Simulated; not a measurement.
Input for the program: U-CCSD(T)/6-31G on H2S (SMILES S), a point of a bond scan (R = 3.088 Å).

Input:
```yaml
crystal:
  periodic: [false, false, false]
  atoms:
    - {symbol: S, position_ang: [-0.00036763, 0.10310938, 0.00000000]}
    - {symbol: H, position_ang: [-2.22433126, -2.03921136, 0.00000000]}
    - {symbol: H, position_ang: [0.97319039, -0.82141573, 0.00000000]}
basis:
  gaussian:
    orbitals: 6-31G
correlation: {method: ccsd_t, electrons: outside_noble_gas}
scf: {omitted_lower_state_checks: [cluster_reference]}
magnetization: {spin_polarized: true, initial_magnetization: 0}
```

It printed:

```
WARN dft: RAYON_NUM_THREADS=2 ignored (pool sized by the plan → 2); use --threads N
Functional definition: HF
these checks for a lower state are left out or cut short: cluster_reference
integrals: 0.00 GiB planned
206 factors; integrals over basis functions are off by at most 2.9e-4 eV
mean field: 0.04 GiB planned
mean field evaluation 1: about -10837.5994 eV, gradient 1.4e1 eV
mean field evaluation 2: about -10837.5993 eV, gradient 1.4e1 eV
mean field evaluation 4: about -10841.2631 eV, gradient 4.2e0 eV
mean field evaluation 8: about -10841.4142 eV, gradient 3.3e-2 eV
mean field evaluation 16: about -10841.4487 eV, gradient 5.9e-1 eV
mean field evaluation 32: about -10844.8024 eV, gradient 2.9e-2 eV
mean field evaluation 64: about -10844.8024 eV, gradient 2.5e-6 eV
mean field evaluation 96: about -10844.7978 eV, gradient 4.6e-1 eV
mean field -10844.80243905 eV, -398.5391387640 hartree, gradient 3.0e-6 eV, S^2 0.981939; 13 other end points of the search recorded, 0 dependent functions left out
5 core orbitals not correlated
reference -10844.80243905 eV, -398.5391387640 hartree; 4, 4 occupied and 8, 8 virtual orbitals, 206 factors
second order -1.04261604 eV of doubles, -0.00000000 eV of singles
coupled cluster: 0.04 GiB planned
cycle   1  -1.25131207 eV  change   -2.1e-1 eV  update   3.6e-2
cycle   2  -1.33936745 eV  change   -8.8e-2 eV  update   1.4e-2
cycle   3  -1.34475906 eV  change   -5.4e-3 eV  update   4.6e-3
cycle   4  -1.34653847 eV  change   -1.8e-3 eV  update   3.2e-3
cycle   5  -1.34700482 eV  change   -4.7e-4 eV  update   2.9e-3
cycle   6  -1.34834322 eV  change   -1.3e-3 eV  update   2.8e-3
cycle   7  -1.35377071 eV  change   -5.4e-3 eV  update   2.7e-3
cycle   8  -1.36414108 eV  change   -1.0e-2 eV  update   2.3e-3
cycle   9  -1.36906435 eV  change   -4.9e-3 eV  update   1.2e-3
cycle  10  -1.37064312 eV  change   -1.6e-3 eV  update   7.1e-4
cycle  11  -1.37162161 eV  change   -9.8e-4 eV  update   4.6e-4
cycle  12  -1.37178698 eV  change   -1.7e-4 eV  update   2.6e-4
cycle  13  -1.37186808 eV  change   -8.1e-5 eV  update   8.5e-5
cycle  14  -1.37191853 eV  change   -5.0e-5 eV  update   2.7e-5
cycle  15  -1.37192601 eV  change   -7.5e-6 eV  update   9.2e-6
coupled cluster: 0.04 GiB planned
perturbative correction -0.02399716 eV, -0.0008818795 hartree
Total energy: -10846.19836222 eV, -398.5904379945 hartree
Checks for a lower state left out: cluster_reference
```

The run converged. Its determinant has ⟨S²⟩ = 0.98, a mixture of spin states.

Cost: about 1.1 core-seconds (a rough figure).
